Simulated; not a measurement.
Results of LDA (plane waves, PAW) for rock-salt BaSe.

Numerical settings: plane-wave cutoff 520 eV, 10×10×10 k mesh, Fermi–Dirac smearing 0.01 eV, scalar-relativistic PAW data made under PBE.

Pressure at four volumes; x = ln(V/34.014 Å³). One pressure is withheld.

```
V (Å³/atom)        x  P (GPa)
-----------  -------  -------
31.973       -0.0619        ?
32.654       -0.0408     1.98
34.014        0.0000     0.00
36.055        0.0583    -2.26
```

### Question
Pass a parabola P(x) through the three rows shown, estimate the bulk modulus and its pressure derivative near zero pressure, and predict the withheld pressure.

### Answer
Slopes between the rows: (0.00 − (1.98))/(0.0000 − (-0.0408)) = -48.53 and (-2.26 − (0.00))/(0.0583 − (0.0000)) = -38.77 GPa. Their difference over the span 0.0991 is c = 9.76/0.0991 = 98.5 GPa, so P(x) = 1.98 + (-48.53)(x − (-0.0408)) + 98.5 (x − (-0.0408))(x − (0.0000)). At the middle row B = −dP/dx = −[-48.53 + 98.5 × 0.0408] = 44.5 GPa, and B′ = dB/dP = 2c/B = 4.4. At x = -0.0619 the parabola gives 3.13 GPa; the run gives 3.15 GPa. The Birch–Murnaghan fit to the energies at all volumes has B0 = 44.2 GPa and B′ = 4.5.

Spin–orbit coupling is not included.

The program is a quantum-chemistry and plane-wave code.
